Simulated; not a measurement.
# Molecular dynamics of CH2F4

Input:

```yaml
crystal:
  periodic: [false, false, false]
  atoms:
    - { symbol: F, position_ang: [-0.107655, -0.630269, -2.276732] }
    - { symbol: H, position_ang: [-0.10561, 0.163992, -1.797427] }
    - { symbol: F, position_ang: [-1.029766, -0.668386, 0.819769] }
    - { symbol: C, position_ang: [0.046952, 0.104492, 0.872888] }
    - { symbol: F, position_ang: [1.131483, -0.626134, 0.652158] }
    - { symbol: F, position_ang: [-0.047492, 1.031738, -0.113671] }
    - { symbol: H, position_ang: [0.112189, 0.624667, 1.843015] }
basis:
  gaussian: { orbitals: def2-SVP }
hamiltonian:
  xc: b3lyp
md:
  timestep: 0.5
  n_steps: 300
  ensemble: nvt_langevin
  temperature: 700.0
  initial_velocities: maxwell_boltzmann
  seed: 353371
  friction: 1.0
```

Run as:

```bash
$ dft run input.yaml --threads 1 --pin off --max-ram 2048MiB --backend cpu --events-out ev --progress --plain --runs-dir out
```

It starts from a relaxed structure.

Output, in part (one step line in 11, the closing report, with atoms numbered from 0):

```
md step     0: t =     0.00 fs  T =   600.0 K  F+E_penalty+E_count = -11927.74859716 eV  E_kin = 0.542892 eV  (26 SCF iters)
md step    11: t =     5.50 fs  T =   589.5 K  F+E_penalty+E_count = -11927.70073797 eV  E_kin = 0.533393 eV  (28 SCF iters)
md step    22: t =    11.00 fs  T =   679.9 K  F+E_penalty+E_count = -11927.67904330 eV  E_kin = 0.615223 eV  (30 SCF iters)
md step    33: t =    16.50 fs  T =   670.0 K  F+E_penalty+E_count = -11927.61108292 eV  E_kin = 0.606219 eV  (29 SCF iters)
md step    44: t =    22.00 fs  T =  1019.0 K  F+E_penalty+E_count = -11927.62986260 eV  E_kin = 0.922001 eV  (29 SCF iters)
md step    55: t =    27.50 fs  T =   357.2 K  F+E_penalty+E_count = -11927.53832051 eV  E_kin = 0.323163 eV  (27 SCF iters)
md step    66: t =    33.00 fs  T =   720.2 K  F+E_penalty+E_count = -11927.60163123 eV  E_kin = 0.651660 eV  (29 SCF iters)
md step    77: t =    38.50 fs  T =   776.6 K  F+E_penalty+E_count = -11927.52136052 eV  E_kin = 0.702660 eV  (29 SCF iters)
md step    88: t =    44.00 fs  T =   450.7 K  F+E_penalty+E_count = -11927.59184052 eV  E_kin = 0.407762 eV  (30 SCF iters)
md step    99: t =    49.50 fs  T =   478.7 K  F+E_penalty+E_count = -11927.41284189 eV  E_kin = 0.433175 eV  (29 SCF iters)
md step   110: t =    55.00 fs  T =   735.9 K  F+E_penalty+E_count = -11927.53340251 eV  E_kin = 0.665851 eV  (29 SCF iters)
md step   121: t =    60.50 fs  T =   631.3 K  F+E_penalty+E_count = -11927.36803216 eV  E_kin = 0.571183 eV  (29 SCF iters)
md step   132: t =    66.00 fs  T =   551.0 K  F+E_penalty+E_count = -11927.47078903 eV  E_kin = 0.498574 eV  (29 SCF iters)
md step   143: t =    71.50 fs  T =   753.0 K  F+E_penalty+E_count = -11927.43956975 eV  E_kin = 0.681293 eV  (29 SCF iters)
md step   154: t =    77.00 fs  T =   607.2 K  F+E_penalty+E_count = -11927.53609137 eV  E_kin = 0.549396 eV  (30 SCF iters)
md step   165: t =    82.50 fs  T =   856.9 K  F+E_penalty+E_count = -11927.32273738 eV  E_kin = 0.775322 eV  (29 SCF iters)
md step   176: t =    88.00 fs  T =   445.7 K  F+E_penalty+E_count = -11927.52210890 eV  E_kin = 0.403270 eV  (30 SCF iters)
md step   187: t =    93.50 fs  T =   511.0 K  F+E_penalty+E_count = -11927.37465797 eV  E_kin = 0.462348 eV  (29 SCF iters)
md step   198: t =    99.00 fs  T =   585.2 K  F+E_penalty+E_count = -11927.52962413 eV  E_kin = 0.529509 eV  (28 SCF iters)
md step   209: t =   104.50 fs  T =   528.8 K  F+E_penalty+E_count = -11927.43526989 eV  E_kin = 0.478438 eV  (29 SCF iters)
md step   220: t =   110.00 fs  T =   578.5 K  F+E_penalty+E_count = -11927.15017381 eV  E_kin = 0.523409 eV  (30 SCF iters)
md step   231: t =   115.50 fs  T =   629.5 K  F+E_penalty+E_count = -11927.41070230 eV  E_kin = 0.569595 eV  (29 SCF iters)
md step   242: t =   121.00 fs  T =   534.8 K  F+E_penalty+E_count = -11927.43264127 eV  E_kin = 0.483891 eV  (29 SCF iters)
md step   253: t =   126.50 fs  T =   406.6 K  F+E_penalty+E_count = -11927.50131139 eV  E_kin = 0.367882 eV  (29 SCF iters)
md step   264: t =   132.00 fs  T =   863.3 K  F+E_penalty+E_count = -11927.39849758 eV  E_kin = 0.781117 eV  (30 SCF iters)
md step   275: t =   137.50 fs  T =   635.9 K  F+E_penalty+E_count = -11927.51455897 eV  E_kin = 0.575374 eV  (29 SCF iters)
md step   286: t =   143.00 fs  T =   943.7 K  F+E_penalty+E_count = -11927.26395088 eV  E_kin = 0.853899 eV  (29 SCF iters)
md step   297: t =   148.50 fs  T =   735.5 K  F+E_penalty+E_count = -11927.26910489 eV  E_kin = 0.665475 eV  (28 SCF iters)
md step   300: t =   150.00 fs  T =  1152.2 K  F+E_penalty+E_count = -11927.34954354 eV  E_kin = 1.042489 eV  (27 SCF iters)
Total energy: -11927.34969197 eV, -438.3220165320 hartree
Atom 0 at    -0.008253    -0.748606    -2.319896 Å, force    -0.184686    -0.914448    -0.221791 eV/Å
Atom 1 at     0.179245     0.119429    -2.123674 Å, force     0.191054     0.904635     0.193335 eV/Å
Atom 2 at    -0.935284    -0.618908     0.624999 Å, force    -0.307938    -0.234291    -0.538758 eV/Å
Atom 3 at     0.057094     0.283344     0.673055 Å, force     0.726960    -4.489165     4.386883 eV/Å
Atom 4 at     1.235872    -0.409602     0.544458 Å, force    -0.608542     0.782601    -0.409964 eV/Å
Atom 5 at    -0.086416     1.111328    -0.254129 Å, force    -0.086192     2.877039    -2.501565 eV/Å
Atom 6 at     0.020417     0.601101     1.751256 Å, force     0.269345     1.073629    -0.908141 eV/Å
Dipole moment:     0.035901     0.580045     0.313065 e Å
```

The run went to its last step. A run of 0.15 ps of so small a system gives no equilibrium averages. The friction is so strong that the motion is overdamped, so the time scale means little.

The same pairs are bonded in the first frame and the last. Pairs count as bonded within 1.25 times the sum of covalent radii (0.12 Å more for H–H).

Last frame:

```xyz
7
Properties=species:S:1:pos:R:3
F -0.008 -0.749 -2.320
H 0.179 0.119 -2.124
F -0.935 -0.619 0.625
C 0.057 0.283 0.673
F 1.236 -0.410 0.544
F -0.086 1.111 -0.254
H 0.020 0.601 1.751
```

Run time: 8.5 min on 1 thread of Intel(R) Xeon(R) 6975P-C (Granite Rapids), with other jobs on the host, peak memory 0.25 GiB.
